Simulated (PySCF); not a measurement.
A species of formula C5H8O has this rotational fingerprint, computed with PBE0-D3(BJ)/def2-SVP geometry optimisation, gas phase in PySCF 2.14.0:

```
Rotational constants : A = 4080, B = 3529, C = 2111 MHz
Dipole components    : |μa| = 0.91 D, |μb| = 2.51 D, |μc| = 0.25 D
Inertial defect      : -27.64 u·Å²
κ                    : 0.44
```

Question: Which candidate fits, each taken in the one conformer that was computed?
A. `[O:1]=[C:2]1[CH2:3][CH2:4][CH2:5][CH2:6]1` with O1–C2–C3–C4 168°, C2–C3–C4–C5 31°, C3–C4–C5–C6 -38°, C4–C5–C6–C2 31° (cyclopentanone)
B. `[CH2:1]1[CH2:2][C@@H:3]2[O:4][C@@H:5]2[CH2:6]1` with C6–C1–C2–C3 29°, C1–C2–C3–O4 45°, C2–C3–O4–C5 -99°, C3–O4–C5–C6 99°
C. `[CH2:1]=[C:2]([CH:3]=[O:4])[CH2:5][CH3:6]` with C1–C2–C3–O4 -179°, C1–C2–C5–C6 -107° (2-ethylacrolein)

Answer: C. It is C=C(C=O)CC, an asymmetric top, point group C1. The candidates at the same level (rigid rotor, commonest isotopes):

| SMILES | A (MHz) | B (MHz) | C (MHz) | μa (D) | μb (D) | μc (D) | Δ (u·Å²) | point group | rotor |
| --- | --- | --- | --- | --- | --- | --- | --- | --- | --- |
| O=C1CCCC1 | 6675 | 3366 | 2421 | 2.87 | 0.00 | 0.00 | -17.11 | C2 | asymmetric top |
| C=C(C=O)CC | 4080 | 3529 | 2111 | 0.91 | 2.51 | 0.25 | -27.64 | C1 | asymmetric top |
| C1C[C@@H]2O[C@@H]2C1 | 5768 | 4596 | 3275 | 1.07 | 0.00 | 1.58 | -43.26 | Cs | asymmetric top |

`O=C1CCCC1` has A 64 % too high; `C1C[C@@H]2O[C@@H]2C1` has C 55 % too high. No structure here is proved a minimum.

Cost: 3 timed runs behind this (PBE0-D3(BJ)/def2-SVP geometry optimisation; inputs of 14 atoms) needed 47 s to 2.7 min of wall time each, on one thread of Arm Neoverse V1 (where recorded). Some hosts were shared, so the times are rough.
